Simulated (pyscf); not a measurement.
Elementary routes open to `[CH4]` + `[C]#[N]` [doublet] in the gas phase (doublet surface):
A. `[CH3][C]#[N]` + `[H]` [doublet] (C–H broken; C–C formed)
B. `[C-]#[N+][CH3]` + `[H]` [doublet] (C–H broken; C–N formed)

Structures and frequencies: ωB97X-D3(BJ)/def2-SVP in PySCF. MP2 and CC: frozen core, UHF for open shells. ΔMP2 is the change of the MP2 total energy from the triple- to the quadruple-zeta basis.

**Question.** Rank the routes by free-energy barrier at 298 K, lowest first, for CCSD(T)/def2-TZVPP + ΔMP2(QZVPP) energies (ideal gas, 1 atm, RRHO with modes under 100 cm⁻¹ raised to 100, one conformer, R ln 2 for rigid chiral ones).

**Answer.** A (33.0 kcal/mol), B (50.4 kcal/mol)

Route A is the fastest of these, ahead of the next by 17.4 kcal/mol. The most stable products are those of A (ΔG = -16.6 kcal/mol), so kinetics and thermodynamics agree. At 1200 K A is still the fastest. Only these routes are compared; each barrier is that of the saddle found, and lower ones may exist. The CCSD(T) − MP2 part came from the unnamed code, without density fitting, on the same reference. An open-shell T1 diagnostic exceeds 0.045. A UHF reference is spin-contaminated (<S²> up to 1.14), which harms MP2 most.
